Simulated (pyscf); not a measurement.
Atom transfer: F–C(F)(SiH₃)–O–SiH₃ + H atom (H•) -> F–C•(SiH₃)–O–SiH₃ + hydrogen fluoride (HF)

Gas phase, doublet surface, charge 0. Bonds broken: C2–F3. Bonds formed: F3–H13. Optimised with ωB97X-D3(BJ)/def2-SVP in PySCF.

Transition state (Å):

```xyz
13

Si     0.1332     0.3419    -1.8881
C     -0.6499    -0.3857    -0.3204
F      0.8150    -0.4867     0.6928
F     -1.0178    -1.6693    -0.3616
O     -1.4527     0.3588     0.4192
Si    -1.3685     0.4223     2.1332
H      1.1626    -0.6133    -2.3673
H     -0.9117     0.5368    -2.9342
H      0.7238     1.6484    -1.5051
H     -2.6791     1.0032     2.5154
H     -0.2621     1.3186     2.5477
H     -1.2115    -0.9433     2.6891
H      1.7659    -0.5923     1.5555
```

One imaginary mode, 1907i cm⁻¹; descent along it reached the two sides named, in the forms told below.

| bond | change | reactant side (Å) | saddle | product side |
|---|---|---|---|---|
| C2–F3 | breaks | 1.377 | 1.784 | 3.2 |
| F3–H13 | forms | 3.2 | 1.288 | 0.935 |

Electronic energies relative to the separated reactants (kcal/mol):

```csv
level,barrier,reaction energy,reverse barrier
ωB97X-D3(BJ)/def2-TZVP,31.3,-20.7,52.0
PBE/def2-TZVP,16.5,-21.5,38.0
r²SCAN/def2-TZVP,18.1,-22.0,40.1
B3LYP-D3(BJ)/def2-TZVP,20.0,-24.4,44.4
PBE0-D3(BJ)/def2-TZVP,24.9,-21.0,45.9
M06-2X/def2-TZVP,30.6,-19.6,50.2
ωB97M-D3(BJ)/def2-TZVP,28.8,-21.0,49.8
HF/def2-TZVP,51.4,-19.4,70.8
```

With ωB97M-D3(BJ)/def2-TZVP energies and thermal terms (ideal gas, 1 atm, RRHO with modes under 100 cm⁻¹ raised to 100, one conformer, R ln 2 for chiral ones without a mode under 150 cm⁻¹), in kcal/mol:

```
T (K)   ΔH‡   ΔG‡     ΔH     ΔG
-----  ----  ----  -----  -----
298    28.4  35.2  -17.8  -21.6
600    28.1  42.3  -18.4  -25.3
900    27.9  49.4  -19.3  -28.6
1200   27.6  56.7  -20.3  -31.5
```

On the product side the descent ends in a complex (not fully relaxed), 5.9 kcal/mol under the separated species and 58.0 kcal/mol under the saddle at ωB97X-D3(BJ)/def2-TZVP. F–C(F)(SiH₃)–O–SiH₃ lies 79.3 kcal/mol over its isomer F–CH₂–SiH₂–O–SiH₂–F (electronic energy, ωB97M-D3(BJ)). F–C•(SiH₃)–O–SiH₃ lies 32.9 kcal/mol over its isomer F–CH•–SiH₂–O–SiH₃ (electronic energy, ωB97M-D3(BJ)). This is the saddle that the search found; another between the same sides may lie lower. The angle at the transferred F is 172°.
